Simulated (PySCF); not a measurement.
Isomers of C3H4FN.

All values: CAM-B3LYP/def2-SVPD (PySCF) at PBE0-D3(BJ)/def2-SVP geometries, gas phase, one conformer each. Core orbitals are frozen in the response; Δα² is half the sum of the squared differences of the principal polarisabilities.

Question: Rank by vertical ionisation energy (ΔSCF), lowest first.
A. `[H]/[N:1]=[CH:2]\[CH:3]=[CH:4]\[F:5]` with N1–C2–C3–C4 180°
B. `[CH2:1]=[N:2]/[CH:3]=[CH:4]\[F:5]` with C1–N2–C3–C4 180°
C. `[H]/[N:5]=[CH:4]\[C:2](=[CH2:1])[F:3]` with C1–C2–C4–N5 0°
D. `[F:1][CH2:2][C@H:3]1[CH:4]=[N:5]1` with F1–C2–C3–C4 80°
E. `[H]/[N:1]=[CH:2]/[CH:3]=[CH:4]\[F:5]` with N1–C2–C3–C4 -179°
F. `[F:1][CH2:2][C:3]1=[N:4][CH2:5]1` with F1–C2–C3–N4 164°

Answer: B (9.49 eV), E (9.95 eV), A (10.09 eV), C (10.25 eV), F (10.60 eV), D (10.79 eV).

Question: Rank by HOMO energy, highest first.
A. `[F:1][CH2:2][C:3]1=[N:4][CH2:5]1` with F1–C2–C3–N4 164°
B. `[CH2:1]=[N:2]/[CH:3]=[CH:4]\[F:5]` with C1–N2–C3–C4 180°
C. `[H]/[N:1]=[CH:2]\[CH:3]=[CH:4]\[F:5]` with N1–C2–C3–C4 180°
D. `C[C@@H](F)C#N`
E. `[F:1][CH2:2][C@H:3]1[CH:4]=[N:5]1` with F1–C2–C3–C4 80°
F. `[H]/[N:1]=[CH:2]/[CH:3]=[CH:4]\[F:5]` with N1–C2–C3–C4 -179°

Answer: B (-8.50 eV), F (-8.97 eV), C (-9.10 eV), A (-9.56 eV), E (-9.70 eV), D (-11.26 eV).

Question: Rank by HOMO–LUMO gap, lowest first.
A. `[H]/[N:1]=[CH:2]\[CH:3]=[CH:4]\[F:5]` with N1–C2–C3–C4 180°
B. `[CH2:1]=[N:2]/[CH:3]=[CH:4]/[F:5]` with C1–N2–C3–C4 180°
C. `[F:1][CH2:2][C:3]1=[N:4][CH2:5]1` with F1–C2–C3–N4 164°
D. `[H]/[N:5]=[CH:4]\[C:2](=[CH2:1])[F:3]` with C1–C2–C4–N5 0°
E. `C[C@@H](F)C#N`
F. `[F:1][CH2:2][C@H:3]1[CH:4]=[N:5]1` with F1–C2–C3–C4 80°

Answer: B (8.31 eV), D (8.44 eV), A (8.80 eV), F (9.89 eV), C (10.03 eV), E (11.98 eV).

All values together:

| SMILES | μ (D) | HOMO (eV) | LUMO (eV) | α (Å³) | Δα (Å³) | ΔSCF removal energy (eV) |
| --- | --- | --- | --- | --- | --- | --- |
| [H]/N=C/C=C\F | 1.25 | -8.97 | -0.32 | 7.21 | 5.82 | 9.95 |
| C[C@@H](F)C#N | 3.70 | -11.26 | 0.72 | 6.13 | 2.26 | 12.43 |
| N#CCCF | 2.14 | -11.17 | 0.92 | 6.11 | 2.63 | 12.37 |
| C=N/C=C\F | 2.80 | -8.50 | -0.27 | 7.57 | 6.68 | 9.49 |
| [H]/N=C\C(=C)F | 2.03 | -9.24 | -0.80 | 6.78 | 3.63 | 10.25 |
| FC[C@H]1C=N1 | 0.88 | -9.70 | 0.19 | 6.04 | 1.68 | 10.79 |
| C=N/C=C/F | 1.61 | -8.48 | -0.17 | 7.55 | 6.84 | 9.48 |
| FCC1=NC1 | 1.13 | -9.56 | 0.47 | 6.17 | 2.16 | 10.60 |
| [H]/N=C\C=C\F | 1.62 | -9.10 | -0.30 | 7.18 | 5.75 | 10.09 |

Conformers: `[H]/[N:1]=[CH:2]/[CH:3]=[CH:4]\[F:5]` with N1–C2–C3–C4 -179°; `[N:1]#[C:2][CH2:3][CH2:4][F:5]` with C2–C3–C4–F5 180°; `[CH2:1]=[N:2]/[CH:3]=[CH:4]\[F:5]` with C1–N2–C3–C4 180°; `[H]/[N:5]=[CH:4]\[C:2](=[CH2:1])[F:3]` with C1–C2–C4–N5 0°; `[F:1][CH2:2][C@H:3]1[CH:4]=[N:5]1` with F1–C2–C3–C4 80°; `[CH2:1]=[N:2]/[CH:3]=[CH:4]/[F:5]` with C1–N2–C3–C4 180°; `[F:1][CH2:2][C:3]1=[N:4][CH2:5]1` with F1–C2–C3–N4 164°; `[H]/[N:1]=[CH:2]\[CH:3]=[CH:4]\[F:5]` with N1–C2–C3–C4 180°.

Q: By how much does the ΔSCF value exceed −ε(HOMO) over the species that have both?

A: By 0.99 to 1.20 eV, 1.05 eV on average, over 9 species.

Timing: 9 timed runs behind this (TDDFT CAM-B3LYP/def2-SVPD; inputs of 9 atoms) took 35 to 76 s of wall time each (median 45 s), on one thread of Arm Neoverse V2 (where recorded). Some hosts were shared, so the times are rough.
